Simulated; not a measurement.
Molecule: N-ethylethanamine, C4H11N, net charge 0, singlet state. 
Structure (B3LYP-D3(BJ)/def2-TZVP minimum search):
```
N
H 1 1.0131
C 1 1.4574 2 108.92
H 3 1.0924 1 108.49 2 -171.50
H 3 1.1044 4 106.37 1 120.52
C 1 1.4597 2 109.37 3 126.07
H 6 1.0924 1 107.41 2 42.46
H 6 1.1039 7 106.83 1 120.19
C 3 1.5202 4 109.32 5 118.39
H 9 1.0909 3 110.56 4 61.51
H 9 1.0911 10 108.62 3 121.88
H 9 1.0935 10 108.00 11 116.48
C 6 1.5239 7 109.01 8 117.80
H 13 1.0911 6 110.29 7 63.05
H 13 1.0911 14 108.10 6 -122.40
H 13 1.0918 14 108.70 15 -116.39
```
Charge 0, spin multiplicity 1.


Property: enthalpy of formation at 298 K (from the atomisation energy, B3LYP-D3(BJ)/def2-TZVP harmonic zero-point and thermal terms from the program, and the atoms' enthalpies of formation in the G2/97 table; no spin-orbit terms, and no core term in the frozen-core levels), in eV. Valence correlation only, unless marked. Open shells are spin-unrestricted. No spin-orbit coupling. No relativistic terms. The coupled-cluster limit lacks core correlation, which all-electron functionals hold. CBS marks a two-point X^-3 extrapolation of the correlation energy; Hartree-Fock from the larger set.

| level | program | enthalpy of formation at 298 K (eV) |
|---|---|---|
| PBE/def2-TZVPD | unnamed code | -1.53 |
| revPBE/def2-TZVPD | unnamed code | 0.51 |
| r2SCAN-D3(BJ)/def2-TZVPD | unnamed code + dftd3 | -0.59 |
| CAM-B3LYP/def2-TZVPD | unnamed code | -0.83 |
| LC-wPBE/def2-TZVPD | unnamed code | -0.55 |
| wB97M-V/def2-TZVPD | unnamed code | -0.79 |
| B2GP-PLYP-D4/def2-TZVPD | unnamed code + dftd4 | 0.16 |
| MP2/STO-3G | unnamed code | -0.93 |
| MP2/cc-pVQZ | unnamed code | -0.51 |
| RI-MP2/cc-pVTZ | unnamed code | 0.39 |
| SCS-MP2/cc-pVTZ | unnamed code | 0.29 |
| CCSD/cc-pVQZ | unnamed code | 0.74 |
| CCSD/CBS(cc-pVTZ,cc-pVQZ) | unnamed code | 0.22 |
| CCSD(T)/cc-pwCVTZ | unnamed code | 0.75 |
| CCSD(T)/CBS(cc-pVTZ,cc-pVQZ) | unnamed code | -0.60 |
